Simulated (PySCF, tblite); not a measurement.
Isomers of C4H9NO, one GFN2-xTB conformer each. Single-point energies are computed at PBE0/pcSseg-1 (PySCF, gas phase, no added dispersion term), electronic only.

Problem. Rank them by PBE0/pcSseg-1 energy, lowest first (kJ/mol).
A. `[CH3:1][CH:2]([CH3:3])[C:4]([NH2:5])=[O:6]` with C1–C2–C4–N5 85°, C2–C4–N5–H -177° and 1°
B. `[CH3:1][CH2:2][C:3](=[O:4])[NH:5][CH3:6]` with C1–C2–C3–O4 0°, C2–C3–N5–C6 180°

Solution. A (0.0), B (16.0).

GFN2-xTB itself gives, in the same order: 2.1, 0.0. GFN2-xTB puts CCC(=O)NC lowest instead.

Problem. Which frontier levels, dipoles and rotational constants go with these structures?

Solution. 
```
     SMILES  HOMO (eV, PBE0/pcSseg-1)  LUMO (eV)  dipole (D)     A, B, C (MHz)
CC(C)C(N)=O                     -7.23       0.88        3.71  4937, 2962, 2330
  CCC(=O)NC                     -7.25       1.03        3.68  9331, 2082, 1758
```

Problem. What happens when harmonic zero-point energies from GFN2-xTB frequencies are added?

Solution. 
```tsv
SMILES	ZPE (kJ/mol)	electronic (kJ/mol)	with ZPE (kJ/mol)
CC(C)C(N)=O	335.0	0.0	0.0
CCC(=O)NC	334.3	16.0	15.2
```

The zero-point energies span 0.7 kJ/mol. The order is unchanged.

Timing: of two of the runs behind this (PBE0/pcSseg-1 NMR shielding; inputs of 15 atoms), the shorter took 16 s of wall time and the longer 17 s, on one thread (processor not recorded).
